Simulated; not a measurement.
**Voigt–Reuss–Hill bulk modulus of HfO2 (P2₁/c, No. 14) at several levels of theory**

No measured value is used here.

```json
[
 {"level (code)": "LDA", "value (GPa)": "202", "cell (Å³/atom)": "11.12"},
 {"level (code)": "PBE", "value (GPa)": "198", "cell (Å³/atom)": "11.83"},
 {"level (code)": "PBEsol", "value (GPa)": "197", "cell (Å³/atom)": "11.42"},
 {"level (code)": "r²SCAN", "value (GPa)": "206", "cell (Å³/atom)": "11.53"}
]
```

Density-functional levels without +SOC have no spin–orbit coupling. LDA, PBE, PBEsol, r²SCAN: the relaxation kept the P2₁/c symmetry of the start, which is that of hafnia's stable monoclinic phase at ambient conditions. Each level is taken at its own relaxed cell. Cutoffs differ between the levels. The program's density-functional and Hartree–Fock values are scalar-relativistic unless marked +SOC, with PAW data made under PBE.

The program is an electronic-structure code.
